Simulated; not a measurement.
System: arsenic atom, As, net charge 0, quartet state.

Parts of the frozen-core correlation energy in cc-pVDZ (unnamed code hartree). Frozen orbitals: 14; correlated occupied orbitals by spin: 4 and 1; virtual: 9 and 12. UHF or UKS for open shells. Spin-orbit coupling is left out. Non-relativistic.

```tsv
term	value
reference (HF)	-2234.16688
MP2 opposite-spin	-0.04001
MP2 same-spin	-0.01470
CCSD correlation	-0.06949
(T)	-0.00072
CCSDT minus CCSD(T)	-0.00019
CCSDT(Q) minus CCSD(T)	-0.00024
T1 diagnostic	0.002
largest doubles amplitude	0.059
<S^2> of the reference	3.751
```
